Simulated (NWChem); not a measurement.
Basis-set dependence for trifluoromethane (CHF₃)

SMILES: FC(F)F
```xyz
5

F      0.0778    -0.6307     1.0784
C     -0.3318     0.0262     0.0000
F      0.0778    -0.6307    -1.0784
F      0.2246     1.2314     0.0000
H     -1.4316     0.1128     0.0000
```
Charge 0, spin multiplicity 1.

Program: NWChem. Structure: optimised with PBE0/def2-SVP, a minimum by its harmonic frequencies.

Hartree-Fock energies in Ha, correlation energies in mHa.

The correlated methods keep 4 core orbitals frozen. The Pople sets run with spherical d functions. No row is a measurement; the coupled-cluster row has its own basis-set and correlation limits.

```csv
basis,functions,RHF,MP2,SCS-MP2,CCSD,CCSD+T(CCSD),CCSD(T),CR-CCSD[T],CR-CCSD(T)
6-31G*,58,-336.76709,-630.3,-604.2,-640.9,-656.4,-654.3,-653.0,-651.5
def2-SVP,61,-336.50405,-682.6,-657.8,-697.0,-710.9,-709.4,-708.0,-706.8
def2-TZVP,130,-336.92556,-903.2,-878.8,not run,not run,not run,not run,not run
```

From def2-SVP to def2-TZVP the Hartree-Fock energy moves by -421.5 mHa and the MP2 correlation energy by -220.6 mHa, which is 24 % of its value in the larger set.
